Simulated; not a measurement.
Input file:

```yaml
crystal:
  periodic: [false, false, false]
  atoms:
    - {symbol: B, position_ang: [0.000000, 0.000000, 0.000000]}
    - {symbol: H, position_ang: [0.000000, 0.000000, 1.359000]}
basis:
  gaussian: {orbitals: 6-31G}
correlation: {method: fic_mrcisd_q, electrons: all, active_space: {window: {electrons: 4, orbitals: 3}}}
accuracy: high
scf: {lower_state_search: off}
```

```sh
$ dft run in.yaml --threads 1 --pin off --events-out ev --progress --plain --max-ram 2393MiB
```

Log:

```
these checks for a lower state are left out or cut short: stability, starts, cluster_reference, orbital_swaps, neighbouring_geometries, increment
240 factors; integrals over basis functions are off by at most 2.5e-9 eV
mean field evaluation 1: about -682.8102 eV, gradient 6.7e0 eV
mean field evaluation 2: about -682.8090 eV, gradient 6.7e0 eV
mean field evaluation 4: about -683.1193 eV, gradient 5.0e-1 eV
mean field evaluation 8: about -683.1211 eV, gradient 1.5e-4 eV
mean field -683.12114177 eV, -25.1042389241 hartree, gradient 2.7e-8 eV, S^2 0.000000; 0 other end points of the search recorded, 0 dependent functions left out
reference -683.12114177 eV, -25.1042389241 hartree; 3, 3 occupied and 8, 8 virtual orbitals, 240 factors
state -683.61882352 eV, -25.1225283910 hartree
contracted CI cycle   1: correlation 0.00000000 eV, 0.0000000000 hartree, residual 7.32e0 eV
contracted CI cycle   2: correlation -1.14200787 eV, -0.0419680152 hartree, residual 2.62e0 eV
contracted CI cycle   3: correlation -1.24404314 eV, -0.0457177420 hartree, residual 1.44e0 eV
contracted CI cycle   4: correlation -1.26386973 eV, -0.0464463560 hartree, residual 5.09e-1 eV
contracted CI cycle   5: correlation -1.26727839 eV, -0.0465716220 hartree, residual 2.60e-1 eV
contracted CI cycle   6: correlation -1.26804389 eV, -0.0465997533 hartree, residual 9.57e-2 eV
contracted CI cycle   7: correlation -1.26818200 eV, -0.0466048290 hartree, residual 4.33e-2 eV
contracted CI cycle   8: correlation -1.26819870 eV, -0.0466054426 hartree, residual 1.19e-2 eV
contracted CI cycle   9: correlation -1.26819996 eV, -0.0466054891 hartree, residual 3.70e-3 eV
contracted CI cycle  10: correlation -1.26820006 eV, -0.0466054926 hartree, residual 9.72e-4 eV
contracted CI cycle  11: correlation -1.26820007 eV, -0.0466054929 hartree, residual 2.82e-4 eV
contracted CI cycle  12: correlation -1.26820007 eV, -0.0466054929 hartree, residual 8.51e-5 eV
contracted CI cycle  13: correlation -1.26820007 eV, -0.0466054929 hartree, residual 2.09e-5 eV
contracted CI cycle  14: correlation -1.26820007 eV, -0.0466054929 hartree, residual 5.28e-6 eV
contracted CI cycle  15: correlation -1.26820007 eV, -0.0466054929 hartree, residual 1.40e-6 eV
state -683.61882352 eV, -25.1225283910 hartree; corrected -684.95191572 eV, -25.1715186256 hartree
Total energy: -684.95191572 eV, -25.1715186256 hartree
Checks for a lower state left out: stability, starts, cluster_reference, orbital_swaps, neighbouring_geometries, increment
```

Natural occupations: 1.9991 1.9208 0.0801.

Ran on 1 thread of Arm Neoverse V2, shared host: 0.24 s wall, 0.18 GiB peak host memory.
